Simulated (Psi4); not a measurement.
# S2F2 (Thio-thionyl fluoride): wB97X-D/aug-cc-pVDZ (density fitting with cc-pvqz-jkfit, sweep point 5)

Aim: the vertical singlet–triplet gap of S2F2 (Thio-thionyl fluoride) at wB97X-D/aug-cc-pVDZ (density fitting with cc-pvqz-jkfit, sweep point 5), from 2 runs. Input form: a Python script.

The results are computed with Psi4 1.11.

2 further runs of the same task are left out: 2 set aside as unsound or not needed.

### Step 1. The structure to begin with

The species is S2F2 (4 atoms), meant as a singlet with charge 0. SMILES: `FS(F)=S`. The shape is that of a GFN2-xTB optimisation.

Bond lengths: F1–S2 1.681 Å, S2–F3 1.682 Å, S2–S4 1.873 Å. Angles: F1–S2–F3 90.0°, F1–S2–S4 108.4°, F3–S2–S4 108.4°.

### Step 2. The energy at wB97X-D/aug-cc-pVDZ (density fitting with cc-pvqz-jkfit, sweep point 5)

f2s2.py reads:

```python
import psi4

psi4.set_memory(1600000000)
psi4.set_num_threads(1)
psi4.set_output_file('run.log', False)

mol = psi4.geometry("""
0 1
F      0.766610     0.341640     1.237090
S     -0.514710    -0.073220     0.231030
F      0.333030    -1.428520    -0.291570
S     -0.584940     1.160090    -1.176550
symmetry c1
""")

psi4.set_options(dict(puream=True, scf_type='df', dft_radial_points=99, dft_spherical_points=590, df_basis_scf='cc-pvqz-jkfit'))

e, wfn = psi4.energy('wb97x-d/aug-cc-pVDZ', return_wfn=True)
print('E =', round(e, 9))
```

The run is started by

```
$ python f2s2.py
```

run.log:

```text
[...]
  Running in c1 symmetry.
[...]
  Nuclear repulsion =  233.814951638961475
[...]
  Multiplicity = 1
[...]
  Nalpha       = 25
  Nbeta        = 25
[...]
    Number of basis functions: 100
[...]
   @DF-RKS iter   1:  -995.86389760385180   -9.39573e-02   5.51901e-03 DIIS/ADIIS
[...]
   @DF-RKS iter   9:  -995.99080746454899   -4.19888e-08   5.00910e-07 DIIS
[...]
    Orbital Energies [Eh]
    ---------------------
    Doubly Occupied:
       1A    -89.290756     2A    -89.088132     3A    -24.874651
       4A    -24.874389     5A     -8.284782     6A     -8.109190
       7A     -6.233986     8A     -6.233429     9A     -6.225033
      10A     -6.059118    11A     -6.052263    12A     -6.049614
      13A     -1.357872    14A     -1.314637    15A     -0.985101
      16A     -0.781471    17A     -0.655080    18A     -0.622571
      19A     -0.597533    20A     -0.550989    21A     -0.543534
      22A     -0.521158    23A     -0.461774    24A     -0.403742
      25A     -0.378908
[...]
  @DF-RKS Final Energy:  -995.99080746454899
   => Energetics <=
    Nuclear Repulsion Energy =            233.8149516389614746
    One-Electron Energy =               -1842.5341081774927261
    Two-Electron Energy =                 665.0827733927105783
    DFT Exchange-Correlation Energy =     -52.3540245879994188
    Empirical Dispersion Energy =          -0.0003997307288943
    VV10 Nonlocal Energy =                  0.0000000000000000
    Total Energy =                       -995.9908074645489933
[...]
 Multipole Moments:
 ------------------------------------------------------------------------------------
     Multipole            Electronic (a.u.)      Nuclear  (a.u.)        Total (a.u.)
 ------------------------------------------------------------------------------------
 L = 1.  Multiply by 2.5417464519 to convert [e a0] to [Debye]
 Dipole X            :          0.7325039           -1.3230281           -0.5905242
 Dipole Y            :         -1.1459731            1.3076640            0.1616910
 Dipole Z            :          1.1200233           -1.1375940           -0.0175707
 Magnitude           :                                                    0.6125125
[...]
```

The script printed:

```text
E = -995.990807465
```

It took 12 s on 1 thread of Intel Xeon Platinum 8259CL at 2.50GHz (Skylake/Cascade Lake), shared host; peak memory 0.95 GiB.

### Step 3. The triplet at the same level

job.py reads:

```python
import psi4

psi4.set_memory(1600000000)
psi4.set_num_threads(1)
psi4.set_output_file('output.dat', False)

mol = psi4.geometry("""
0 3
F      0.766610     0.341640     1.237090
S     -0.514710    -0.073220     0.231030
F      0.333030    -1.428520    -0.291570
S     -0.584940     1.160090    -1.176550
symmetry c1
""")

psi4.set_options({
    'basis': 'aug-cc-pVDZ',
    'reference': 'uks',
    'puream': True,
    'scf_type': 'df',
    'dft_radial_points': 99,
    'dft_spherical_points': 590,
    'df_basis_scf': 'cc-pvqz-jkfit',
    'maxiter': 150,
})

result, w = psi4.energy("wb97x-d", return_wfn=True)
print('E =', round(result, 9))
```

The run is started by

```
$ python job.py
```

output.dat:

```text
[...]
  Running in c1 symmetry.
[...]
  Nuclear repulsion =  233.814951638961475
[...]
  Multiplicity = 3
[...]
  Nalpha       = 26
  Nbeta        = 24
[...]
    Number of basis functions: 100
[...]
   @DF-UKS iter   1:  -995.76013026514283    9.81005e-03   5.05106e-03 ADIIS/DIIS
[...]
   @DF-UKS iter  11:  -995.86584011260277   -5.96815e-07   9.96068e-07 DIIS
[...]
   @S^2 Observed:                2.012783532E+00
[...]
    Orbital Energies [Eh]
    ---------------------
    Alpha Occupied:
       1A    -89.236618     2A    -89.133635     3A    -24.858441
       4A    -24.858059     5A     -8.238849     6A     -8.153346
       7A     -6.187778     8A     -6.185821     9A     -6.182510
      10A     -6.107043    11A     -6.099645    12A     -6.091092
      13A     -1.347790    14A     -1.305216    15A     -1.000307
      16A     -0.797485    17A     -0.654163    18A     -0.625279
      19A     -0.599158    20A     -0.549990    21A     -0.533033
      22A     -0.508294    23A     -0.470405    24A     -0.436878
      25A     -0.432542    26A     -0.253372
    Alpha Virtual:
[...]
  @DF-UKS Final Energy:  -995.86584011260277
   => Energetics <=
    Nuclear Repulsion Energy =            233.8149516389614746
    One-Electron Energy =               -1842.7250974333596787
    Two-Electron Energy =                 665.4297696099005179
    DFT Exchange-Correlation Energy =     -52.3850641973761739
    Empirical Dispersion Energy =          -0.0003997307288943
    VV10 Nonlocal Energy =                  0.0000000000000000
    Total Energy =                       -995.8658401126027684
[...]
 Multipole Moments:
 ------------------------------------------------------------------------------------
     Multipole            Electronic (a.u.)      Nuclear  (a.u.)        Total (a.u.)
 ------------------------------------------------------------------------------------
 L = 1.  Multiply by 2.5417464519 to convert [e a0] to [Debye]
 Dipole X            :          0.7933421           -1.3230281           -0.5296860
 Dipole Y            :         -0.8337506            1.3076640            0.4739134
 Dipole Z            :          0.7416952           -1.1375940           -0.3958988
 Magnitude           :                                                    0.8135706
[...]
```

Standard output:

```text
E = -995.865840113
```

Wall time 20 s (1 thread of Intel Xeon Platinum 8259CL at 2.50GHz (Skylake/Cascade Lake), shared host); peak memory 0.95 GiB.

### Step 4. Summary of results

At wB97X-D/aug-cc-pVDZ (density fitting with cc-pvqz-jkfit, sweep point 5):

| quantity | value |
| --- | --- |
| singlet: total energy | -995.99081 Eh |
| singlet: dipole moment | 1.56 D |
| singlet: HOMO energy | -10.31 eV |
| singlet: LUMO energy | -1.18 eV |
| singlet: HOMO–LUMO gap | 9.13 eV |
| singlet: dispersion energy | -1.05 kJ/mol |
| triplet: total energy | -995.86584 Eh |
| triplet: dipole moment | 2.07 D |
| triplet: HOMO energy (highest over α and β) | -6.89 eV |
| triplet: LUMO energy (lowest over α and β) | -4.55 eV |
| triplet: dispersion energy | -1.05 kJ/mol |
| triplet: ⟨S²⟩ | 2.013 |
| vertical energy of the triplet above the singlet | 3.401 eV |

In words: At this shape the triplet lies 3.40 eV (328 kJ/mol) above the singlet.
